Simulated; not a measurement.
Input file:

```yaml
crystal:
  periodic: [false, false, false]
  atoms:
    - {symbol: Ti, position_ang: [0.000000, -0.075060, 0.375924]}
    - {symbol: O, position_ang: [0.000000, 0.139135, -1.216428]}
    - {symbol: H, position_ang: [0.000000, 1.356032, 1.456176]}
basis:
  gaussian: {orbitals: def2-SVP}
magnetization: {spin_polarized: false, initial_magnetization: 1}
correlation: {method: ccsdt_q, electrons: outside_noble_gas}
```

```sh
$ dft run in.yaml --threads 1 --pin off --events-out ev --progress --plain --max-ram 2393MiB
```

Output:

```
938 factors; integrals over basis functions are off by at most 2.4e-7 eV
mean field evaluation 1: about -25120.7481 eV, gradient 6.5e1 eV
mean field evaluation 2: about -25120.8067 eV, gradient 6.5e1 eV
mean field evaluation 4: about -25132.2778 eV, gradient 1.3e1 eV
mean field evaluation 8: about -25133.2483 eV, gradient 2.1e0 eV
mean field evaluation 16: about -25133.8416 eV, gradient 1.3e-1 eV
mean field evaluation 32: about -25133.8724 eV, gradient 4.7e-2 eV
mean field evaluation 64: about -25129.9074 eV, gradient 3.1e0 eV
mean field evaluation 96: about -25133.8418 eV, gradient 5.9e-5 eV
mean field evaluation 128: about -25133.8418 eV, gradient 2.0e-5 eV
mean field evaluation 160: about -25133.7381 eV, gradient 1.2e0 eV
...
cycle  24  -8.86162745 eV  change    1.6e-5 eV  update   2.7e-5
cycle  25  -8.86160218 eV  change    2.5e-5 eV  update   2.2e-5
cycle  26  -8.86158064 eV  change    2.2e-5 eV  update   1.7e-5
cycle  27  -8.86156624 eV  change    1.4e-5 eV  update   1.4e-5
cycle  28  -8.86153068 eV  change    3.6e-5 eV  update   1.0e-5
cycle  29  -8.86153331 eV  change   -2.6e-6 eV  update   7.3e-6
cycle  30  -8.86153598 eV  change   -2.7e-6 eV  update   4.2e-6
cycle  31  -8.86153303 eV  change    2.9e-6 eV  update   3.1e-6
cycle  32  -8.86153450 eV  change   -1.5e-6 eV  update   1.8e-6
cycle  33  -8.86153409 eV  change    4.1e-7 eV  update   1.4e-6
perturbative correction 0.04495928 eV, 0.0016522231 hartree
Total energy: -25142.65841127 eV, -923.9756543083 hartree
```

Ran on 1 thread of Arm Neoverse N1, shared host: 90 s wall, 0.51 GiB peak host memory.
